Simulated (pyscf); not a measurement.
Elementary routes open to H₂C=C=CH₂ + HBr in the gas phase (singlet surface):
A. HC≡C–CH₃ + HBr (C–H, Br–H broken; C–H, Br–H formed)
B. H₂C=C(CH₃)–Br (Br–H broken; C–H, Br–C formed)

Structures and frequencies: ωB97X-D3(BJ)/def2-SVP in PySCF. Correlated levels are frozen-core, on RHF or UHF. ΔMP2 is the change of the MP2 total energy from the triple- to the quadruple-zeta basis.

Q: Rank the routes by free-energy barrier at 600 K, lowest first, for CCSD(T)/def2-TZVPP + ΔMP2(QZVPP) energies (ideal gas, 1 atm, RRHO with modes under 100 cm⁻¹ raised to 100, one conformer, R ln 2 for chiral ones without a mode under 150 cm⁻¹).

A: A (46.6 kcal/mol), B (53.4 kcal/mol)

Route A is the fastest of these, ahead of the next by 6.7 kcal/mol. The most stable products are those of B (ΔG = -9.0 kcal/mol), whose barrier is 6.7 kcal/mol higher: the kinetic and the thermodynamic product differ. At 1200 K A is still the fastest. A: On the product side the descent ends in a complex, 4.3 kcal/mol under the separated species and 32.0 kcal/mol under the saddle at ωB97X-D3(BJ)/def2-TZVP. B: On the product side the descent ends in a point that may be a rotor saddle (no frequency run), 2.5 kcal/mol over the lowest minimum found and 66.6 kcal/mol under the saddle at ωB97X-D3(BJ)/def2-TZVP. Only these routes are compared; each barrier is that of the saddle found, and lower ones may exist. The CCSD(T) − MP2 part came from the unnamed code, without density fitting, on the same reference. The frozen core leaves the outer d or s,p core shells of the metals and heavy elements correlated in the MP2 and CC values, and def2-TZVPP describes them poorly, which can shift differences by a few kcal/mol. Elements up to Kr have no core potential and no relativistic terms here.
